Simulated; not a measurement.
C₃H₇, doublet, at a GFN2-xTB geometry of the parent state (a state made from the parent by changing its charge; the spin is typed, not shown lowest); HF/STO-3G.

The program was given this input:
Input:
```yaml
crystal:
  periodic: [false, false, false]
  atoms:
    - {symbol: C, position_ang: [0.00186015, 0.10449024, 0.56640373]}
    - {symbol: C, position_ang: [-0.00172720, 1.41771511, -0.19203030]}
    - {symbol: C, position_ang: [0.00006446, -1.22825686, -0.25191409]}
    - {symbol: H, position_ang: [-0.88084995, 0.06118922, 1.22991746]}
    - {symbol: H, position_ang: [0.88915671, 0.06252487, 1.22385812]}
    - {symbol: H, position_ang: [0.00293214, -2.12288703, 0.38856881]}
    - {symbol: H, position_ang: [0.88547984, 1.38891864, -0.89834554]}
    - {symbol: H, position_ang: [-0.89370483, 1.38757606, -0.89225478]}
    - {symbol: H, position_ang: [-0.88482823, -1.27117245, -0.89022816]}
    - {symbol: H, position_ang: [0.88062988, -1.26984023, -0.89627193]}
basis:
  gaussian:
    orbitals: STO-3G
hamiltonian:
  xc: hf
magnetization: {spin_polarized: false, initial_magnetization: 1}
```

**Question.** Write the output that the program gives for this input, abridged.

**Answer.** 
```
Functional definition: HF
304 factors; integrals over basis functions are off by at most 2.9e-5 eV
mean field evaluation 1: about -3161.1922 eV, gradient 1.2e1 eV
mean field evaluation 2: about -3161.3671 eV, gradient 1.2e1 eV
mean field evaluation 4: about -3162.4169 eV, gradient 9.6e-1 eV
mean field evaluation 8: about -3162.4212 eV, gradient 1.1e-5 eV
mean field -3162.42122091 eV, -116.2168363025 hartree, gradient 2.2e-5 eV, S^2 0.750000; 0 other end points of the search recorded, 0 dependent functions left out
reference -3162.42122091 eV, -116.2168363025 hartree; 13, 12 occupied and 9, 10 virtual orbitals, 304 factors
Total energy: -3162.42122091 eV, -116.2168363025 hartree
```
